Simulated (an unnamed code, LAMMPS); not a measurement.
Ladder of methods for the bulk modulus B0 of hematite (α-Fe2O3)

Reference value: 204 GPa (measured, 300 K, copied from a table, unchecked, not corrected to a static lattice, sources range from 204 to 231; as tabulated in BurnMan's mineral tables).

Question: What do ionic model bush1994, ionic model grimes1999, ionic model teter-deng-du, LDA, PBE, PBEsol, r²SCAN give, and how far is each from the reference?

Answer: 
```csv
level (code),value (GPa),cell (Å³/atom),difference (%)
"ionic model bush1994 (shell model, LAMMPS)",315,9.97,+54
"ionic model grimes1999 (shell model, LAMMPS)",298,9.83,+46
"ionic model teter-deng-du (rigid ions, LAMMPS)",197,10.26,-3.4
LDA (unnamed code),279,8.20,+37
PBE (unnamed code),170,10.04,-16.7
PBEsol (unnamed code),173,9.53,-15.2
r²SCAN (unnamed code),210,9.96,+2.9
```

Leaving aside ionic model bush1994, ionic model grimes1999, ionic model teter-deng-du, which can be fitted to such values or carry a doubt: The reference is not for a static lattice or low temperature, so close values are not ranked against it. Off by more than 33 % (a bound picked here): LDA (+37 %).

The reference has no zero-point or thermal correction, while the calculations are for a static lattice, so the differences are not the levels' errors alone. A static lattice is as a rule stiffer than a warm one, by over a tenth in soft solids. Spin-polarised runs, all with opposed moments: PBE (3.3 μB per Fe), PBEsol (3.1 μB) and r²SCAN (3.7 μB) give high-spin insulators. The LDA run collapsed to a low-spin metal (1.1 μB per Fe) with a much smaller cell, so its bulk modulus belongs to that state and not to the high-spin insulator that hematite is. Each level is taken at its own relaxed cell. Cutoffs differ between the levels. The unnamed code's density-functional and Hartree–Fock values are scalar-relativistic unless marked +SOC, with PAW data made under PBE.

Empirical potentials (ionic model bush1994, ionic model grimes1999, ionic model teter-deng-du) are fitted to chosen data, which need not cover the solid at hand: agreement can be built in, and what lay outside the fit can be far off.

Differences are worked out from the printed values.

The unnamed code is a first-principles code.
